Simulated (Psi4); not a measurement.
# CH3BCl (SMILES C[B]Cl) at UCCSD/6-31G(d) (spherical functions, sweep point 4)

Aim: the vertical electron affinity of CH3BCl at UCCSD/6-31G* (spherical functions, sweep point 4), from 2 runs. 

Program for the calculation: Psi4 1.11.

4 further runs of the same task are left out: 4 set aside as unsound or not needed.

### Step 1. The system as given

CH3BCl has 6 atoms, charge 0, and is taken as a doublet. SMILES: `C[B]Cl`. Geometry: relaxed at PBE0-D4/def2-TZVP.

Bond lengths: C1–B2 1.544 Å, B2–Cl3 1.727 Å, C1–H4 1.099 Å, C1–H5 1.095 Å, C1–H6 1.091 Å. Angles: C1–B2–Cl3 126.1°, B2–C1–H4 106.5°, B2–C1–H5 113.2°, B2–C1–H6 113.0°, H4–C1–H5 107.2°, H4–C1–H6 106.6°, H5–C1–H6 109.9°.

### Step 2. A single-point energy at UCCSD/6-31G(d) (spherical functions, sweep point 4)

Contents of ch3bcl.in:

```
memory 1.6 GB

molecule geom {
  0 2
  C     -0.54783160     0.61453894    -0.59035044
  B      0.36906351    -2.00216483     0.31690707
  Cl     2.77374001    -2.56190171     2.45248656
  H     -2.02862099     1.21263725     0.73831600
  H      0.93390265     2.05753380    -0.54745366
  H     -1.42107405     0.55822510    -2.45739985
  units bohr
  symmetry c1
}

set {
  reference       uhf
  puream          true
  scf_type        pk
  num_frozen_docc 7
  d_convergence   1e-05
  e_convergence   1e-05
  maxiter         100
}

energy("ccsd/6-31G*")
print_variables()
```

Launch:

```bash
$ psi4 -i ch3bcl.in -o ch3bcl.out -n 1
```

ch3bcl.out:

```text
[...]
  Running in c1 symmetry.
[...]
  Nuclear repulsion =   76.029351733043185
[...]
  Multiplicity = 2
[...]
  Nalpha       = 16
  Nbeta        = 15
[...]
    Number of basis functions: 52
[...]
   @UHF iter   1:  -523.70109243685204   -5.39281e-01   5.67855e-03 DIIS/ADIIS
[...]
   @UHF iter   7:  -523.76242291373057   -1.73593e-06   7.10485e-06 DIIS
[...]
   @S^2 Observed:                7.532393121E-01
[...]
    Orbital Energies [Eh]
    ---------------------
    Alpha Occupied:
       1A   -104.818276     2A    -11.215889     3A    -10.559853
       4A     -8.028402     5A     -8.025639     6A     -8.025282
       7A     -7.667698     8A     -1.122711     9A     -0.971507
      10A     -0.660256    11A     -0.587664    12A     -0.570670
      13A     -0.541968    14A     -0.484486    15A     -0.480335
      16A     -0.332212
    Alpha Virtual:
      17A      0.095109    18A      0.247412    19A      0.261110
      20A      0.301142    21A      0.328437    22A      0.403680
      23A      0.526257    24A      0.579269    25A      0.599973
[...]
  @UHF Final Energy:  -523.76242291373057
   => Energetics <=
    Nuclear Repulsion Energy =             76.0293517330431854
    One-Electron Energy =                -871.8682154431367053
    Two-Electron Energy =                 272.0764407963628742
    Total Energy =                       -523.7624229137306884
  UHF NO Occupations:
  HONO-2 :   14  A 1.9996054
  HONO-1 :   15  A 1.9992170
[...]
 Multipole Moments:
 ------------------------------------------------------------------------------------
     Multipole            Electronic (a.u.)      Nuclear  (a.u.)        Total (a.u.)
 ------------------------------------------------------------------------------------
 L = 1.  Multiply by 2.5417464519 to convert [e a0] to [Debye]
 Dipole X            :          3.1767211           -3.5303973           -0.3536763
 Dipole Y            :         -4.5572903            4.9722252            0.4149349
 Dipole Z            :          2.8302801           -3.1260542           -0.2957741
 Magnitude           :                                                    0.6202743
[...]
      * MP2 total energy                      = -524.075629297995306
[...]
      * CCSD total energy                     = -524.111132897739822
[...]
```

Run time: 4.5 s. Hardware: 1 thread of Intel Xeon 6975P-C (Granite Rapids), shared host; peak memory 0.23 GiB.

### Step 3. The singlet anion at the same level

Contents of input.inp:

```
memory 1.6 GB

molecule m {
  -1 1
  C     -0.54783160     0.61453894    -0.59035044
  B      0.36906351    -2.00216483     0.31690707
  Cl     2.77374001    -2.56190171     2.45248656
  H     -2.02862099     1.21263725     0.73831600
  H      0.93390265     2.05753380    -0.54745366
  H     -1.42107405     0.55822510    -2.45739985
  units au
  symmetry c1
}

set {
  puream          true
  scf_type        pk
  num_frozen_docc 7
  d_convergence   1e-05
  e_convergence   1e-05
}

e_tot = energy('ccsd/6-31G*')
```

Launch:

```bash
$ psi4 -n 1 input.inp input.out
```

input.out:

```text
[...]
  Running in c1 symmetry.
[...]
  Nuclear repulsion =   76.029351733043185
[...]
  Multiplicity = 1
[...]
  Nalpha       = 16
  Nbeta        = 16
[...]
    Number of basis functions: 52
[...]
   @RHF iter   1:  -523.57472381270759   -4.12913e-01   7.22974e-03 ADIIS/DIIS
[...]
   @RHF iter   6:  -523.67549887188420   -4.42312e-06   9.93985e-06 DIIS
[...]
    Orbital Energies [Eh]
    ---------------------
    Doubly Occupied:
       1A   -104.579215     2A    -10.992807     3A    -10.320536
       4A     -7.788506     5A     -7.786999     6A     -7.786147
       7A     -7.320948     8A     -0.877261     9A     -0.742201
      10A     -0.401695    11A     -0.356662    12A     -0.351598
      13A     -0.287966    14A     -0.253269    15A     -0.240959
      16A      0.042081
[...]
  @RHF Final Energy:  -523.67549887188420
   => Energetics <=
    Nuclear Repulsion Energy =             76.0293517330431854
    One-Electron Energy =                -879.3214118727963751
    Two-Electron Energy =                 279.6165612678689740
    Total Energy =                       -523.6754988718842014
[...]
 Multipole Moments:
 ------------------------------------------------------------------------------------
     Multipole            Electronic (a.u.)      Nuclear  (a.u.)        Total (a.u.)
 ------------------------------------------------------------------------------------
 L = 1.  Multiply by 2.5417464519 to convert [e a0] to [Debye]
 Dipole X            :          4.3476943           -3.5303973            0.8172969
 Dipole Y            :         -3.9804069            4.9722252            0.9918183
 Dipole Z            :          3.8103503           -3.1260542            0.6842961
 Magnitude           :                                                    1.4560010
[...]
      * MP2 total energy                      = -524.010565223058279
[...]
      * CCSD total energy                     = -524.051149928745303
[...]
```

Run time: 2.9 s. Hardware: 1 thread of Intel Xeon 6975P-C (Granite Rapids), shared host; peak memory 0.23 GiB.

### Step 4. Results

At UCCSD/6-31G* (spherical functions, sweep point 4), 7 core orbitals frozen:

| quantity | value |
| --- | --- |
| doublet CH3BCl: total energy | -524.11113 Eh |
| doublet CH3BCl: HOMO energy (Hartree–Fock orbitals) (highest over α and β) | -9.04 eV |
| doublet CH3BCl: LUMO energy (Hartree–Fock orbitals) (lowest over α and β) | 2.59 eV |
| doublet CH3BCl: correlation energy (7 core orbitals frozen) | -348.7 mEh |
| doublet CH3BCl: ⟨S²⟩ of the reference determinant | 0.753 |
| doublet CH3BCl: T1 diagnostic | 0.019 |
| singlet anion: total energy | -524.05115 Eh |
| singlet anion: HOMO energy (Hartree–Fock orbitals) | 1.15 eV |
| singlet anion: LUMO energy (Hartree–Fock orbitals) | 10.32 eV |
| singlet anion: HOMO–LUMO gap (to an unbound level, set by the basis) | 9.18 eV |
| singlet anion: correlation energy (7 core orbitals frozen) | -375.7 mEh |
| singlet anion: T1 diagnostic | 0.013 |
| vertical electron affinity (to the singlet anion) | -1.632 eV |

What this shows: The anion lies 1.63 eV (38 kcal/mol) above the neutral: the electron isn't bound at this level, and such a value depends on the basis. Without diffuse functions anions come out too high. The HOMO (singlet anion) lies at positive energy, 1.15 eV: the electron is unbound at this level or held by a compact basis; values depend on the basis.
